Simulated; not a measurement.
Debugging a rigid scan of one bond length of CH₆BN, SMILES BCN (the Python package of the program (0.2.0)).

`run_scan.py`:
```python
# -*- coding: utf-8 -*-
"""Potential curve of CH6BN along one bond."""

import dft
import numpy as np

params = {
    "basis_set": "cc-pVDZ",
    "xc": "cam_b3lyp",
}

GEOMETRY = """
B     0.45750    1.20700   -0.10560
C     0.16640   -0.30270   -0.37110
N    -0.45560   -0.91200    0.79860
H     1.57460    1.71190   -0.17370
H    -0.50450    1.95460    0.09680
H    -0.49810   -0.41660   -1.25050
H     1.17580   -0.77660   -0.58320
H    -0.41290   -1.92960    0.64620
H    -1.41470   -0.58230    0.92530
"""


def main():
    geometry = dft.Crystal.molecule()
    for line in GEOMETRY.strip().splitlines():
        symbol, *xyz = line.split()
        geometry = geometry.atom(symbol, [float(v) for v in xyz])

    symbols = [site.symbol for site in geometry.cartesian_sites]
    start = np.array([site.position_ang for site in geometry.cartesian_sites])
    axis = (start[7] - start[2]) / np.linalg.norm(start[7] - start[2])
    moving = [7]
    lengths, energies = [0.906, 0.947, 0.989, 1.03, 1.071, 1.112, 1.153, 1.215], []
    for length in lengths:
        xyz = start.copy()
        xyz[moving] += (length - np.linalg.norm(start[7] - start[2])) * axis
        point = dft.Crystal.molecule()
        for symbol, place in zip(symbols, xyz):
            point = point.atom(symbol, place.tolist())
        setup = point.calculation().basis(gaussian=params["basis_set"]).functional(params["xc"])
        summary = setup.run(threads=1).report()
        energies.append(summary["free_energy_ev"])
        print(f"r = {length:6.3f} A  E = {energies[-1]:.5f} eV  <S^2> = {abs(summary['mean_field']['state']['spin_squared']):.3f}")

    # quartic fit about the minimum
    fit = np.polynomial.Polynomial.fit(lengths, np.array(energies) - min(energies), 4).convert()
    roots = [r.real for r in fit.deriv().roots() if abs(r.imag) < 1e-9 and fit.deriv(2)(r.real) > 0]
    r_e = min(roots, key=lambda r: abs(r - lengths[int(np.argmin(energies))]))
    print(f"minimum of the fit at {r_e:.4f} A, force constant {fit.deriv(2)(r_e):.2f} eV/A^2")


if __name__ == "__main__":
    main()
```

`python run_scan.py` gives:
```text
Traceback (most recent call last):
  File "run_scan.py", line 55, in <module>
    main()
    ~~~~^^
  File "run_scan.py", line 43, in main
    summary = setup.run(threads=1).report()
TypeError: 'dict' object is not callable
```

What is wrong, and how is it mended?

The fault: report is a dict, not a method. The correction:

```diff
--- before
+++ after
@@ -42,3 +42,3 @@
         setup = point.calculation().basis(gaussian=params["basis_set"]).functional(params["xc"])
-        summary = setup.run(threads=1).report()
+        summary = setup.run(threads=1).report
         energies.append(summary["free_energy_ev"])
```

With that change:

Running `python run_scan.py` prints:
```text
r =  0.906 A  E = -3297.57150 eV  <S^2> = 0.000
r =  0.947 A  E = -3297.79413 eV  <S^2> = 0.000
r =  0.989 A  E = -3297.90182 eV  <S^2> = 0.000
r =  1.030 A  E = -3297.91637 eV  <S^2> = 0.000
r =  1.071 A  E = -3297.86239 eV  <S^2> = 0.000
r =  1.112 A  E = -3297.75625 eV  <S^2> = 0.000
r =  1.153 A  E = -3297.61090 eV  <S^2> = 0.000
r =  1.215 A  E = -3297.33873 eV  <S^2> = 0.000
minimum of the fit at 1.0168 A, force constant 44.57 eV/A^2
```

Total energies depend on the basis set; only differences at equal settings carry meaning. The rest of the molecule is held rigid at a force-field or estimated start geometry, and the basis set is modest; single-reference methods fail as a bond breaks. The orbitals are restricted, so S² is zero by construction. The whole script took 10 s on 1 thread of Arm Neoverse V2 (shared host), peak memory 0.21 GiB.
